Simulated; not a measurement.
Input:

Input:
```yaml
crystal:
  periodic: [false, false, false]
  atoms:
    - {symbol: C, position_ang: [-0.50076219, -0.28146886, 0.18228277]}
    - {symbol: N, position_ang: [0.63541505, 0.21282904, -0.13431407]}
    - {symbol: H, position_ang: [-1.44333219, 0.19900991, -0.15349818]}
basis:
  gaussian:
    orbitals: cc-pVQZ
magnetization: {spin_polarized: true, initial_magnetization: 2}
correlation: {method: ccsd_t, electrons: outside_noble_gas}
```

Problem. The input is bent HCN in its triplet state, an excited state (the ground state is a linear singlet), on an unrestricted reference. Predict the final energy.

Solution. -93.12346 Eh (CCSD(T)/cc-pVQZ). The basis has 140 functions.
